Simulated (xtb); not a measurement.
C₂H₂F, charge +1, singlet, geometry from GFN2-xTB of the parent state (a state made from the parent by changing its charge); GFN0-xTB (xtb).

Here is a job for xtb.
```
$ xtb mol.xyz --gfn 0 --chrg 1 --uhf 0 --json

# file mol.xyz
5

C      0.02235176     0.64734323    -0.01980650
C      1.14806260    -0.07296494    -0.02704209
F     -1.15423518    -0.30467257     0.03842180
H      1.26753555    -1.17115514     0.00255423
H      2.09809485     0.46693855    -0.06725891
```

The log (banner, timings and long lists left out):

```
   ID    Z sym.   atoms
    1    6 C      1, 2
    2    9 F      3
    3    1 H      4, 5

           -------------------------------------------------
          |                Calculation Setup                |
           -------------------------------------------------

           -------------------------------------------------
          |                 G F N 0 - x T B                 |
           -------------------------------------------------

          ...................................................
          :                      SETUP                      :
          :.................................................:
          :  # basis functions                  16          :
          :  # atomic orbitals                  16          :
          :  # shells                           10          :
          :  # electrons                        16          :
          :  electronic temp.          300.0000000     K    :
          :  accuracy                    1.0000000          :
          :  -> integral cutoff          0.2500000E+02      :
          :  -> integral neglect         0.1000000E-07      :
          ...................................................

         :::::::::::::::::::::::::::::::::::::::::::::::::::::
         ::                     SUMMARY                     ::
         :::::::::::::::::::::::::::::::::::::::::::::::::::::
         :: total energy              -7.226027710879 Eh    ::
         :: gradient norm              0.214677069281 Eh/a0 ::
         :: HOMO-LUMO gap              0.492483396958 eV    ::
         ::.................................................::
         :: H0 energy                 -8.745006991716 Eh    ::
         :: repulsion energy           0.084087573332 Eh    ::
         :: electrostat energy         1.438609297721 Eh    ::
         :: -> Gsolv                   0.000000000000 Eh    ::
         ::    -> Gsasa                0.000000000000 Eh    ::
         ::    -> Gshift               0.000000000000 Eh    ::
         :: dispersion energy         -0.000433068331 Eh    ::
         :: short-range corr.         -0.003284521885 Eh    ::
         :: add. restraining           0.000000000000 Eh    ::
         :: total charge               1.000000000000 e     ::
         :::::::::::::::::::::::::::::::::::::::::::::::::::::

           -------------------------------------------------
          |                Property Printout                |
           -------------------------------------------------

    * Orbital Energies and Occupations

         #    Occupation            Energy/Eh            Energy/eV
      -------------------------------------------------------------
         1        2.0000           -0.8055627             -21.9205
         2        2.0000           -0.6343813             -17.2624
         3        2.0000           -0.5757243             -15.6663
         4        2.0000           -0.5347509             -14.5513
         5        2.0000           -0.4804848             -13.0747
         6        2.0000           -0.4658775             -12.6772
         7        2.0000           -0.4485074             -12.2045
         8        1.9999           -0.4272143             -11.6251 (HOMO)
         9        0.0001           -0.4091159             -11.1326 (LUMO)
        10                         -0.2571727              -6.9980
        11                         -0.1696418              -4.6162
        12                         -0.1306598              -3.5554
        13                         -0.0944574              -2.5703
        14                          0.1978802               5.3846
        15                          0.3123924               8.5006
        16                          0.4592388              12.4965
      -------------------------------------------------------------
                  HL-Gap            0.0180984 Eh            0.4925 eV
             Fermi-level            0.0000000 Eh            0.0000 eV

     #   Z          covCN         q      C6AA      α(0)
     1   6 C        1.745     0.586    19.989     7.223
     2   6 C        2.830    -0.246    36.544     9.875
     3   9 F        0.768    -0.084    10.158     3.672
     4   1 H        0.922     0.384     0.506     1.112
     5   1 H        0.924     0.361     0.554     1.164

 Mol. C6AA /au·bohr⁶  :        226.299152
 Mol. C8AA /au·bohr⁸  :       5520.905016
 Mol. α(0) /au        :         23.045586

Wiberg/Mayer (AO) data.
largest (>0.10) Wiberg bond orders for each atom

 ---------------------------------------------------------------------------
     #   Z sym  total        # sym  WBO       # sym  WBO       # sym  WBO
 ---------------------------------------------------------------------------
     1   6 C    3.510 --     2 C    1.983     3 F    1.483
     2   6 C    3.970 --     1 C    1.983     5 H    0.962     4 H    0.918
                             3 F    0.107
     3   9 F    1.653 --     1 C    1.483     2 C    0.107
     4   1 H    0.991 --     2 C    0.918
     5   1 H    0.992 --     2 C    0.962
 ---------------------------------------------------------------------------

Topologies differ in total number of bonds
Writing topology from bond orders to xtbtopo.mol

 dipole moment from electron density (au)
     X       Y       Z
  -0.1327   0.6268  -0.0153  total (Debye):    1.629

           -------------------------------------------------
          | TOTAL ENERGY               -7.226027710879 Eh   |
          | GRADIENT NORM               0.214677069281 Eh/α |
          | HOMO-LUMO GAP               0.492483396958 eV   |
           -------------------------------------------------

normal termination of xtb
```
